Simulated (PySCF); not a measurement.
**First hyperpolarisability: `C#CC#CC=O`, C5H2O**

Geometry:
| atom | x (Å) | y (Å) | z (Å) |
| --- | --- | --- | --- |
| C1 | 2.806 | 0.617 | 0.416 |
| C2 | 1.640 | 0.363 | 0.243 |
| C3 | 0.331 | 0.080 | 0.045 |
| C4 | -0.844 | -0.179 | -0.117 |
| C5 | -2.218 | -0.484 | -0.307 |
| O6 | -2.852 | -0.289 | -1.311 |
| H7 | 3.821 | 0.839 | 0.566 |
| H8 | -2.676 | -0.939 | 0.597 |

The calculation used quadratic response B3LYP/def2-SVPD first hyperpolarisability, Taylor convention, gas phase (PySCF 2.14.0). Geometry: GFN2-xTB.

What is the first hyperpolarisability, and how does it disperse?

In au, Taylor convention; the vector part is βᵢ = ⅓ Σⱼ (βᵢⱼⱼ + βⱼᵢⱼ + βⱼⱼᵢ); β∥ is 3/5 of the vector part along the dipole, the dipole points from − to +:
| process | λ (nm) | β vector norm | β∥ | β HRS | depolarisation ratio |
| --- | --- | --- | --- | --- | --- |
| static β(0;0,0) | ∞ | 347.6 | 154.2 | 149.7 | 4.42 |
| second harmonic β(−2ω;ω,ω) | 1064 | 526.4 | 246.3 | 224.5 | 4.56 |
| Pockels β(−ω;ω,0) | 1064 | 395.6 | 178.9 | – | – |
| second harmonic β(−2ω;ω,ω) | 800 | 784.6 | 380.2 | 332.0 | 4.67 |
| Pockels β(−ω;ω,0) | 800 | 439.3 | 201.3 | – | – |

Which lowest excitations, dipole and polarisabilities go with it?

S1 3.47 eV (f = 0.000); S2 3.62 eV (f = 0.000); S3 4.36 eV (f = 0.092); dipole 3.61 D; isotropic α 70.5 au static, 71.8 au at 1064 nm, 72.9 au at 800 nm, 76.5 au at 532 nm, 83.1 au at 400 nm.

The PySCF run behind this (8 atoms in its input) needed 12 s of wall time on one thread of Arm Neoverse V1, with a peak memory of 0.54 GiB. The host was shared with other jobs, which can slow a run.
